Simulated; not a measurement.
A run for the program: R-CCSD(T)/aug-cc-pV(D+d)Z on SO2 (SMILES O=S=O) with ghost functions, monomers drawn apart or pushed together. Files ending in .json are basis or fitting sets from the Basis Set Exchange.

Input:
```yaml
crystal:
  periodic: [false, false, false]
  atoms:
    - {symbol: O, position_ang: [-0.25166199, 0.96538519, 3.29460456]}
    - {symbol: S, position_ang: [0.61032213, -0.12488678, 2.90246451]}
    - {symbol: O, position_ang: [0.09897218, -1.46538550, 3.06669956]}
basis:
  gaussian:
    orbitals: aug-cc-pV_D+d_Z.json
    ghost_atoms:
      - {symbol: N, position_ang: [0.01650301, 0.00067770, 0.62235179]}
      - {symbol: H, position_ang: [-0.30499019, -0.92669669, 0.36976459]}
      - {symbol: H, position_ang: [-0.77807602, 0.63016042, 0.63148065]}
      - {symbol: H, position_ang: [0.67795129, 0.32053403, -0.07512107]}
magnetization: {spin_polarized: false}
correlation: {method: ccsd_t, electrons: outside_noble_gas}
scf: {lower_state_search: off}
```

Program output:

```
WARN dft: RAYON_NUM_THREADS=2 ignored (pool sized by the plan → 2); use --threads N
Functional definition: HF
these checks for a lower state are left out or cut short: stability, starts, cluster_reference, orbital_swaps, neighbouring_geometries, increment
integrals: 0.24 GiB planned
1128 factors; integrals over basis functions are off by at most 1.1e-3 eV
mean field: 0.33 GiB planned
mean field evaluation 1: about -14887.1709 eV, gradient 4.5e1 eV
mean field evaluation 2: about -14887.1718 eV, gradient 4.5e1 eV
mean field evaluation 4: about -14891.0244 eV, gradient 2.8e0 eV
mean field evaluation 8: about -14891.0525 eV, gradient 3.1e-4 eV
mean field -14891.05248433 eV, -547.2360852811 hartree, gradient 1.3e-6 eV, S^2 0.000000; 0 other end points of the search recorded, 0 dependent functions left out
7 core orbitals not correlated
reference -14891.05248433 eV, -547.2360852811 hartree; 9, 9 occupied and 112, 112 virtual orbitals, 1128 factors
second order -15.20253195 eV of doubles, -0.00000000 eV of singles
coupled cluster: 0.67 GiB planned
cycle   1  -14.36501133 eV  change    8.4e-1 eV  update   1.4e-1
cycle   2  -14.95791133 eV  change   -5.9e-1 eV  update   5.5e-2
cycle   3  -15.10947674 eV  change   -1.5e-1 eV  update   2.3e-2
cycle   4  -15.09168122 eV  change    1.8e-2 eV  update   6.1e-3
cycle   5  -15.09079962 eV  change    8.8e-4 eV  update   2.6e-3
cycle   6  -15.09186804 eV  change   -1.1e-3 eV  update   7.3e-4
cycle   7  -15.09126804 eV  change    6.0e-4 eV  update   2.7e-4
cycle   8  -15.09112783 eV  change    1.4e-4 eV  update   7.8e-5
cycle   9  -15.09116018 eV  change   -3.2e-5 eV  update   3.0e-5
cycle  10  -15.09114922 eV  change    1.1e-5 eV  update   1.2e-5
perturbative correction -0.70254261 eV, -0.0258179645 hartree
Total energy: -14906.84617615 eV, -547.8164927502 hartree
Checks for a lower state left out: stability, starts, cluster_reference, orbital_swaps, neighbouring_geometries, increment
```

The run converged.

Cost: around 18 core-seconds (rough).
